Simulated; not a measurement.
# Surface energy of the (100) face (lowest termination tried) of rutile GeO₂ at several levels of theory

No measured value is used here.

```tsv
level (code)	value (J/m²)
PBE	[?]
PBEsol	1.06
r²SCAN	1.19
```

**Question.** Complete the blanks.

**Answer.** 
- PBE, value (J/m²): 0.77

Computed faces are unreconstructed. Each level is taken at its own relaxed cell. The program's density-functional and Hartree–Fock values are scalar-relativistic unless marked +SOC, with PAW data made under PBE.
